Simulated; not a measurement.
Molecular dynamics, step by step

CH3FOS, singlet, BLYP-D4/def2-TZVP. Settings (timestep in fs, temperature in K, friction in 1/fs; T counts 21 degrees of freedom, while the starting velocities carry no drift of the centre of mass, so T starts below the set value):

```yaml
hamiltonian: {xc: {name: BLYP}, dispersion: d4}
md: {n_steps: 30, timestep: 0.75, temperature: 1500, ensemble: nvt_langevin, seed: 607, friction: 0.002, initial_velocities: maxwell_boltzmann}
```

Start, the saddle point found with PBE0-D4 in triple zeta (not stationary at another level):

```xyz
7
angstrom
H -0.4851 -1.2543 -0.1239
S 0.9907 -1.0631 -0.4928
C 0.7930 0.5634 -0.1034
H 1.6587 1.2217 -0.2074
O -0.2723 1.0900 0.2997
H -1.0797 0.2505 0.3502
F -1.6053 -0.8083 0.2777
```

| step | time (fs) | potential energy less the start (meV) | kinetic energy (meV) | T (K) |
| --- | --- | --- | --- | --- |
| 0 | 0.00 | 0.0 | 1163.3 | 1286 |
| 2 | 1.50 | 172.6 | 984.7 | 1088 |
| 4 | 3.00 | 434.1 | 683.0 | 755 |
| 6 | 4.50 | 575.0 | 514.3 | 568 |
| 8 | 6.00 | 511.6 | 629.9 | 696 |
| 10 | 7.50 | 402.4 | 732.2 | 809 |
| 12 | 9.00 | 392.9 | 810.5 | 896 |
| 14 | 10.50 | 467.4 | 733.1 | 810 |
| 16 | 12.00 | 498.3 | 724.3 | 800 |
| 18 | 13.50 | 487.7 | 735.0 | 812 |
| 20 | 15.00 | 450.9 | 799.4 | 883 |
| 22 | 16.50 | 349.1 | 939.6 | 1038 |
| 24 | 18.00 | 186.7 | 1068.5 | 1181 |
| 26 | 19.50 | 39.1 | 1230.8 | 1360 |
| 28 | 21.00 | -9.8 | 1364.1 | 1508 |
| 30 | 22.50 | 48.5 | 1198.3 | 1324 |

Step 18, positions (Å) and forces (eV/Å):

| atom | x | y | z | Fx | Fy | Fz |
| --- | --- | --- | --- | --- | --- | --- |
| H1 | -0.324 | -1.381 | -0.432 | 0.037 | 0.529 | 0.104 |
| S2 | 1.028 | -1.017 | -0.500 | 1.807 | -0.965 | -0.510 |
| C3 | 0.843 | 0.579 | 0.025 | -4.726 | 0.988 | 1.255 |
| H4 | 1.669 | 1.174 | 0.469 | -0.130 | -0.211 | -0.752 |
| O5 | -0.401 | 1.042 | 0.174 | 4.308 | 1.285 | -0.139 |
| H6 | -1.306 | 0.161 | 0.204 | 0.438 | -0.542 | -0.073 |
| F7 | -1.593 | -0.841 | 0.304 | -1.735 | -1.084 | 0.116 |

Step 22, positions (Å) and forces (eV/Å):

| atom | x | y | z | Fx | Fy | Fz |
| --- | --- | --- | --- | --- | --- | --- |
| H1 | -0.240 | -1.449 | -0.509 | -0.502 | 0.430 | 0.117 |
| S2 | 1.046 | -1.012 | -0.504 | 2.197 | -0.423 | -0.127 |
| C3 | 0.820 | 0.588 | 0.081 | -3.909 | 1.173 | 0.286 |
| H4 | 1.727 | 1.182 | 0.454 | -1.133 | -0.628 | -0.692 |
| O5 | -0.416 | 1.066 | 0.143 | 4.483 | 0.628 | 0.260 |
| H6 | -1.325 | 0.109 | 0.148 | 0.153 | -0.686 | 0.190 |
| F7 | -1.619 | -0.867 | 0.314 | -1.289 | -0.494 | -0.034 |

Step 26, positions (Å) and forces (eV/Å):

```csv
atom,x,y,z,Fx,Fy,Fz
H1,-0.198,-1.467,-0.594,-0.286,0.269,0.069
S2,1.073,-1.009,-0.508,1.572,-0.073,0.253
C3,0.769,0.606,0.138,-2.475,-0.090,-1.342
H4,1.700,1.154,0.394,-0.459,0.057,0.094
O5,-0.407,1.090,0.113,2.790,0.493,0.707
H6,-1.336,0.005,0.115,0.057,0.417,0.141
F7,-1.654,-0.892,0.327,-1.200,-1.074,0.079
```

Last step (30):

| atom | x (Å) | y (Å) | z (Å) |
| --- | --- | --- | --- |
| H1 | -0.1753 | -1.4697 | -0.6688 |
| S2 | 1.1052 | -1.0057 | -0.5111 |
| C3 | 0.6980 | 0.6200 | 0.1830 |
| H4 | 1.6283 | 1.1428 | 0.3390 |
| O5 | -0.3837 | 1.1202 | 0.0842 |
| H6 | -1.3528 | -0.0642 | 0.0980 |
| F7 | -1.6921 | -0.9224 | 0.3402 |

The run took about 47 s on 2 CPU threads of an Arm Neoverse V2 (shared host).
